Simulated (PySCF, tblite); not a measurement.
# SiH2O: diradical character, part 3 of 3

tblite 0.8.0 and PySCF 2.14.0. Atoms count from 0.

### 14 Diradical character: TPSS/def2-TZVP, geometry of multiplicity 1

The job: settings as JSON, then the geometry in Å.

```
{"job": {"kind": "bs", "xc": "TPSS", "basis": "def2-TZVP", "rks": true, "grid": 2}, "charge": 0, "high_spin_multiplicity": 3}
Si     0.624653     0.519445    -0.437487
O     -0.710282    -0.273706     0.188121
H      1.651586    -0.295383     0.364432
H     -1.545387     0.059190    -0.160873
```

Level: TPSS/def2-TZVP high-spin, broken-symmetry and restricted single points, gas phase.

Standard output:

```text
high-spin state, multiplicity 3
final grid: 33880 points
cycle   1  E = -365.9044549596  dE = -1.451e-02  |g| = 1.043e-01  |ddm| = 2.759e-01
cycle   2  E = -365.8852107643  dE =  1.924e-02  |g| = 2.497e-01  |ddm| = 2.476e-01
cycle   3  E = -365.9107383835  dE = -2.553e-02  |g| = 2.444e-02  |ddm| = 1.251e-01
cycle   4  E = -365.9111874020  dE = -4.490e-04  |g| = 7.268e-03  |ddm| = 3.908e-02
cycle   5  E = -365.9112139351  dE = -2.653e-05  |g| = 9.406e-04  |ddm| = 7.415e-03
cycle   6  E = -365.9112145464  dE = -6.113e-07  |g| = 3.793e-04  |ddm| = 1.447e-03
cycle   7  E = -365.9112146539  dE = -1.075e-07  |g| = 7.108e-05  |ddm| = 4.369e-04
cycle   8  E = -365.9112146595  dE = -5.648e-09  |g| = 2.973e-05  |ddm| = 1.271e-04
converged SCF energy = -365.9112146595

broken-symmetry state, M_S = 0, start: spins of the second site flipped
final grid: 33880 points
cycle   1  E = -365.9686365663  dE = -7.013e-02  |g| = 6.341e-02  |ddm| = 7.509e-01
cycle   2  E = -365.9726808926  dE = -4.044e-03  |g| = 3.109e-02  |ddm| = 1.425e-01
cycle   3  E = -365.9733752369  dE = -6.943e-04  |g| = 4.075e-02  |ddm| = 6.822e-02
cycle   4  E = -365.9742553422  dE = -8.801e-04  |g| = 1.026e-02  |ddm| = 3.130e-02
cycle   5  E = -365.9749013272  dE = -6.460e-04  |g| = 6.228e-03  |ddm| = 6.753e-02
cycle   6  E = -365.9752792309  dE = -3.779e-04  |g| = 3.426e-03  |ddm| = 7.049e-02
cycle   7  E = -365.9753911355  dE = -1.119e-04  |g| = 1.216e-03  |ddm| = 5.003e-02
cycle   8  E = -365.9754005834  dE = -9.448e-06  |g| = 5.858e-04  |ddm| = 1.477e-02
cycle   9  E = -365.9754014478  dE = -8.644e-07  |g| = 2.174e-04  |ddm| = 6.386e-03
cycle  10  E = -365.9754015092  dE = -6.140e-08  |g| = 6.326e-05  |ddm| = 7.836e-04
cycle  11  E = -365.9754015169  dE = -7.732e-09  |g| = 1.557e-05  |ddm| = 3.486e-04
converged SCF energy = -365.9754015169

<S^2> high spin = 2.0034, broken symmetry = 0.0000
E(HS) - E(BS) = 14087.39 cm-1
J_noodleman = -14087.39 cm-1
J_unprojected = -7043.69 cm-1
J_yamaguchi = -7031.66 cm-1

restricted closed-shell singlet
final grid: 33880 points
cycle   1  E = -365.9746431364  dE = -4.914e-03  |g| = 5.446e-02  |ddm| = 3.689e-01
cycle   2  E = -365.9742578383  dE =  3.853e-04  |g| = 7.765e-02  |ddm| = 1.113e-01
cycle   3  E = -365.9752081497  dE = -9.503e-04  |g| = 2.970e-02  |ddm| = 5.412e-02
cycle   4  E = -365.9753989855  dE = -1.908e-04  |g| = 2.851e-03  |ddm| = 2.167e-02
cycle   5  E = -365.9754013713  dE = -2.386e-06  |g| = 6.525e-04  |ddm| = 3.769e-03
cycle   6  E = -365.9754015152  dE = -1.439e-07  |g| = 7.937e-05  |ddm| = 8.343e-04
cycle   7  E = -365.9754015172  dE = -1.976e-09  |g| = 3.165e-05  |ddm| = 1.181e-04
converged SCF energy = -365.9754015172
```

It took 8.6 s on 1 thread of Arm Neoverse V2, shared host; peak memory 0.32 GiB.

The broken-symmetry state collapsed to a closed shell, so its J has no meaning.

In short:

| quantity | value |
| --- | --- |
| closed shell less high spin | -40.3 kcal/mol |

### 15 Diradical character: M06/def2-TZVP, geometry of multiplicity 1

The job: settings as JSON, then the geometry in Å.

```
{"job": {"kind": "bs", "xc": "M06", "basis": "def2-TZVP", "rks": true, "grid": 2}, "charge": 0, "high_spin_multiplicity": 3}
Si     0.624653     0.519445    -0.437487
O     -0.710282    -0.273706     0.188121
H      1.651586    -0.295383     0.364432
H     -1.545387     0.059190    -0.160873
```

Level: M06/def2-TZVP high-spin, broken-symmetry and restricted single points, gas phase.

Standard output:

```text
high-spin state, multiplicity 3
final grid: 33880 points
cycle   1  E = -365.8159374147  dE = -1.868e-02  |g| = 8.177e-02  |ddm| = 3.333e-01
cycle   2  E = -365.8171805590  dE = -1.243e-03  |g| = 8.390e-02  |ddm| = 2.490e-01
cycle   3  E = -365.8209195522  dE = -3.739e-03  |g| = 3.300e-02  |ddm| = 8.672e-02
cycle   4  E = -365.8212490181  dE = -3.295e-04  |g| = 7.743e-03  |ddm| = 1.925e-02
cycle   5  E = -365.8212855287  dE = -3.651e-05  |g| = 1.886e-03  |ddm| = 1.125e-02
cycle   6  E = -365.8212875382  dE = -2.009e-06  |g| = 2.621e-04  |ddm| = 3.207e-03
cycle   7  E = -365.8212876040  dE = -6.581e-08  |g| = 8.213e-05  |ddm| = 5.977e-04
cycle   8  E = -365.8212876083  dE = -4.375e-09  |g| = 1.972e-05  |ddm| = 1.398e-04
converged SCF energy = -365.8212876083

broken-symmetry state, M_S = 0, start: spins of the second site flipped
final grid: 33880 points
cycle   1  E = -365.8799956321  dE = -6.968e-02  |g| = 6.250e-02  |ddm| = 5.924e-01
cycle   2  E = -365.8927761667  dE = -1.278e-02  |g| = 3.039e-02  |ddm| = 2.176e-01
cycle   3  E = -365.8970160056  dE = -4.240e-03  |g| = 2.286e-02  |ddm| = 1.228e-01
cycle   4  E = -365.8993075084  dE = -2.292e-03  |g| = 1.892e-02  |ddm| = 1.042e-01
cycle   5  E = -365.9003193389  dE = -1.012e-03  |g| = 9.136e-03  |ddm| = 8.216e-02
cycle   6  E = -365.9004886377  dE = -1.693e-04  |g| = 3.524e-03  |ddm| = 2.783e-02
cycle   7  E = -365.9005556756  dE = -6.704e-05  |g| = 1.060e-03  |ddm| = 2.628e-02
cycle   8  E = -365.9005598340  dE = -4.158e-06  |g| = 4.112e-04  |ddm| = 7.773e-03
cycle   9  E = -365.9005600019  dE = -1.679e-07  |g| = 9.508e-05  |ddm| = 9.650e-04
cycle  10  E = -365.9005600089  dE = -7.038e-09  |g| = 2.392e-05  |ddm| = 1.714e-04
converged SCF energy = -365.9005600089

<S^2> high spin = 2.0018, broken symmetry = 0.0000
E(HS) - E(BS) = 17398.28 cm-1
J_noodleman = -17398.28 cm-1
J_unprojected = -8699.14 cm-1
J_yamaguchi = -8691.12 cm-1

restricted closed-shell singlet
final grid: 33880 points
cycle   1  E = -365.9001619572  dE = -6.014e-03  |g| = 4.169e-02  |ddm| = 3.337e-01
cycle   2  E = -365.9004342866  dE = -2.723e-04  |g| = 2.540e-02  |ddm| = 6.078e-02
cycle   3  E = -365.9005201494  dE = -8.586e-05  |g| = 1.464e-02  |ddm| = 2.223e-02
cycle   4  E = -365.9005593730  dE = -3.922e-05  |g| = 1.603e-03  |ddm| = 7.742e-03
cycle   5  E = -365.9005599848  dE = -6.118e-07  |g| = 2.561e-04  |ddm| = 1.857e-03
cycle   6  E = -365.9005600080  dE = -2.323e-08  |g| = 6.333e-05  |ddm| = 4.369e-04
cycle   7  E = -365.9005600093  dE = -1.245e-09  |g| = 1.870e-05  |ddm| = 1.243e-04
converged SCF energy = -365.9005600093
```

Run time: 7.2 s. Hardware: 1 thread of Arm Neoverse V2, shared host; peak memory 0.32 GiB.

The broken-symmetry state collapsed to a closed shell, so its J has no meaning.

From this job:

| quantity | value |
| --- | --- |
| closed shell less high spin | -49.7 kcal/mol |

### 16 Diradical character: CASSCF and SC-NEVPT2/6-31+G* (2,2), geometry of multiplicity 1

The job: settings as JSON, then the geometry in Å.

```
{"job": {"kind": "cas", "basis": "6-31+G*", "active": "natural", "max": 8, "x2c": false, "conv": 0.003, "fc": false}, "charge": 0, "high_spin_multiplicity": 3}
Si     0.624653     0.519445    -0.437487
O     -0.710282    -0.273706     0.188121
H      1.651586    -0.295383     0.364432
H     -1.545387     0.059190    -0.160873
```

Method: CASSCF and SC-NEVPT2/6-31+G* spin states, gas phase.

Standard output:

```text
start orbitals: natural orbitals of the high-spin HF determinant (converged)
active space: 2 electrons in 2 orbitals, 11 closed; orbitals optimised for multiplicities 3 1
macro   0  E = -364.8992810106  dE =  0.000e+00  |g| = 1.149e-01
macro   1  E = -364.9017982120  dE = -2.517e-03  |g| = 3.180e-02
macro   2  E = -364.9020968920  dE = -2.987e-04  |g| = 1.182e-02
macro   3  E = -364.9021202260  dE = -2.333e-05  |g| = 6.482e-03
macro   4  E = -364.9021267484  dE = -6.522e-06  |g| = 2.003e-03
CASSCF converged, mean energy = -364.9021267484
2S+1 = 3  root 0  E(CAS) = -364.87006897  E(NEVPT2) = -365.12179795  occupations 1.000 1.000
2S+1 = 1  root 0  E(CAS) = -364.93418453  E(NEVPT2) = -365.19240114  occupations 1.931 0.069
2S+1 = 1  root 1  E(CAS) = -364.75504996  E(NEVPT2) = -365.05886910  occupations 1.000 1.000
2S+1 = 1  root 2  E(CAS) = -364.61843209  E(NEVPT2) = -364.91877674  occupations 1.931 0.069
D(spin-spin) = -0.2208 cm-1, E/D = 0.216
D(spin-orbit) = -0.0583 cm-1, D(total) = -0.1917 cm-1, E/D = 0.112
```

It took 0.4 s on 1 thread of Arm Neoverse V2, shared host; peak memory 0.32 GiB.

From this job:

| quantity | value |
| --- | --- |
| low less high spin (NEVPT2) | -44.3 kcal/mol |
| diradical index y0 | 0.07 |
| zero-field D | -0.192 cm⁻¹ |

### 17 Diradical character: CASSCF and SC-NEVPT2/def2-TZVP, X2C (2,2), geometry of multiplicity 1

The job: settings as JSON, then the geometry in Å.

```
{"job": {"kind": "cas", "basis": "def2-TZVP", "active": "magnetic", "orbitals": "high", "x2c": true}, "charge": 0, "high_spin_multiplicity": 3}
Si     0.624653     0.519445    -0.437487
O     -0.710282    -0.273706     0.188121
H      1.651586    -0.295383     0.364432
H     -1.545387     0.059190    -0.160873
```

With the program's defaults for keys left out, this is: CASSCF and SC-NEVPT2/def2-TZVP spin states, scalar X2C, gas phase.

Standard output:

```text
start orbitals: natural orbitals of the high-spin HF determinant (converged)
active space: 2 electrons in 2 orbitals, 11 closed; orbitals optimised for multiplicities 3
macro   0  E = -365.5344375864  dE =  0.000e+00  |g| = 1.703e-02
macro   1  E = -365.5345566064  dE = -1.190e-04  |g| = 8.371e-03
macro   2  E = -365.5346028294  dE = -4.622e-05  |g| = 4.581e-03
macro   3  E = -365.5346067846  dE = -3.955e-06  |g| = 2.575e-03
macro   4  E = -365.5346079466  dE = -1.162e-06  |g| = 8.535e-04
macro   5  E = -365.5346080628  dE = -1.162e-07  |g| = 2.641e-04
macro   6  E = -365.5346080833  dE = -2.048e-08  |g| = 7.645e-05
CASSCF converged, mean energy = -365.5346080833
2S+1 = 3  root 0  E(CAS) = -365.53460808  E(NEVPT2) = -365.85408425  occupations 1.000 1.000
2S+1 = 1  root 0  E(CAS) = -365.58722050  E(NEVPT2) = -365.92296392  occupations 1.917 0.083
2S+1 = 1  root 1  E(CAS) = -365.41401968  E(NEVPT2) = -365.79440212  occupations 1.000 1.000
2S+1 = 1  root 2  E(CAS) = -365.28448212  E(NEVPT2) = -365.66087957  occupations 1.917 0.083
D(spin-spin) = -0.2369 cm-1, E/D = 0.203
D(spin-orbit) = -0.0395 cm-1, D(total) = -0.2171 cm-1, E/D = 0.139
```

It took 1.1 s on 1 thread of Arm Neoverse V2, shared host; peak memory 0.32 GiB.

J and the spin gap of this run are not to be taken as properties: the orbitals were optimised for multiplicity 3 alone, so the other state lies too high.

### 18 Diradical character: CASSCF and SC-NEVPT2/def2-TZVP (2,2), geometry of multiplicity 1

The job: settings as JSON, then the geometry in Å.

```
{"job": {"kind": "cas", "basis": "def2-TZVP", "active": "empty", "max_cycle": 11}, "charge": 0, "high_spin_multiplicity": 3}
Si     0.624653     0.519445    -0.437487
O     -0.710282    -0.273706     0.188121
H      1.651586    -0.295383     0.364432
H     -1.545387     0.059190    -0.160873
```

With the program's defaults for keys left out, this is: CASSCF and SC-NEVPT2/def2-TZVP spin states, gas phase.

Standard output:

```text
start orbitals: natural orbitals of the high-spin HF determinant (converged)
active space: 2 electrons in 2 orbitals, 11 closed; orbitals optimised for multiplicities 3 1
macro   0  E = -364.4326071742  dE =  0.000e+00  |g| = 6.051e-01
macro   1  E = -364.5286184371  dE = -9.601e-02  |g| = 4.499e-01
macro   2  E = -364.6003863668  dE = -7.177e-02  |g| = 7.821e-01
macro   3  E = -364.8003791343  dE = -2.000e-01  |g| = 4.677e-01
macro   4  E = -364.8890150826  dE = -8.864e-02  |g| = 4.463e-01
macro   5  E = -364.9072827727  dE = -1.827e-02  |g| = 2.597e-01
macro   6  E = -364.9153957049  dE = -8.113e-03  |g| = 8.616e-02
macro   7  E = -364.9174342678  dE = -2.039e-03  |g| = 3.791e-02
macro   8  E = -364.9180011250  dE = -5.669e-04  |g| = 2.035e-02
macro   9  E = -364.9181097794  dE = -1.087e-04  |g| = 8.537e-03
macro  10  E = -364.9181400092  dE = -3.023e-05  |g| = 4.068e-03
macro  11  E = -364.9181645464  dE = -2.454e-05  |g| = 5.290e-03
CASSCF not converged, mean energy = -364.9181645464
2S+1 = 3  root 0  E(CAS) = -364.83889517  E(NEVPT2) = -365.16773137  occupations 1.000 1.000
2S+1 = 1  root 0  E(CAS) = -364.99743392  E(NEVPT2) = -365.33260962  occupations 1.970 0.030
2S+1 = 1  root 1  E(CAS) = -364.71974204  E(NEVPT2) = -365.10119247  occupations 1.050 0.950
2S+1 = 1  root 2  E(CAS) = -364.50845158  E(NEVPT2) = -364.89792571  occupations 1.970 0.030
```

Wall time 0.8 s (1 thread of Arm Neoverse V2, shared host); peak memory 0.32 GiB.

**Diagnosis.** The input is at fault (active space started from empty orbitals), so numbers printed on the way are no properties; the log names what stopped the run.

### 19 The levels compared

J for H = −2J S1·S2; the gap is low spin less high spin (projected; unprojected where the broken-symmetry state collapsed; or NEVPT2):

| step | level | geometry | J (cm⁻¹) | gap (kcal/mol) | time |
| --- | --- | --- | --- | --- | --- |
| 5 | CASSCF and SC-NEVPT2/def2-TZVP (2,2) | geometry of multiplicity 3 | – | -24.1 | 1.1 s |
| 6 | HF/def2-TZVP | geometry of multiplicity 3 | -2788 | -16.0 | 0.5 s |
| 8 | M06/def2-TZVP | geometry of multiplicity 3 | – | -27.0 | 7.9 s |
| 9 | CASSCF and SC-NEVPT2/6-31+G* (2,2) | geometry of multiplicity 3 | – | -19.9 | 0.4 s |
| 12 | CASSCF and SC-NEVPT2/def2-TZVP (2,2) | geometry of multiplicity 1 | – | -46.3 | 1 s |
| 14 | TPSS/def2-TZVP | geometry of multiplicity 1 | – | -40.3 | 8.6 s |
| 15 | M06/def2-TZVP | geometry of multiplicity 1 | – | -49.7 | 7.2 s |
| 16 | CASSCF and SC-NEVPT2/6-31+G* (2,2) | geometry of multiplicity 1 | – | -44.3 | 0.4 s |

CASSCF times leave out a start SCF that an earlier step had already made.

### 20 Results

This closing draws on all 3 parts.

| quantity | value |
| --- | --- |
| low less high spin (NEVPT2) (step 5, CASSCF and SC-NEVPT2/def2-TZVP (2,2), geometry of multiplicity 3) | -24.1 kcal/mol |
| diradical index y0 (step 5, CASSCF and SC-NEVPT2/def2-TZVP (2,2), geometry of multiplicity 3) | 0.15 |
| zero-field D (step 5, CASSCF and SC-NEVPT2/def2-TZVP (2,2), geometry of multiplicity 3) | -0.202 cm⁻¹ |
| relaxed multiplicity 1 less 3 (PBE0-D3(BJ)/def2-SVP, unprojected, ⟨S²⟩ 0.00 and 2.00) | -35.0 kcal/mol |
| runs | 2 failed, 0 ended on unsound input |

Step 7 is set aside for J and the spin gap: the broken-symmetry state has ⟨S²⟩ 0.24 where antiparallel sites give about 1.0, so the electrons meant to stay apart are largely paired. Step 10 is set aside for J and the spin gap: the orbitals were optimised for multiplicity 3 alone, so the other state lies too high. Step 13 is set aside for J and the spin gap: the broken-symmetry state has ⟨S²⟩ 0.20 where antiparallel sites give about 1.0, so the electrons meant to stay apart are largely paired. At the multireference level the electrons (geometry of multiplicity 3) pair up, so the J of the broken-symmetry determinants there is a formal number. In steps 5, 9, 12, 16 y0 is under 0.15: in the low-spin state the magnetic electrons pair up in one orbital, so J is a formal number and only the gap is given.
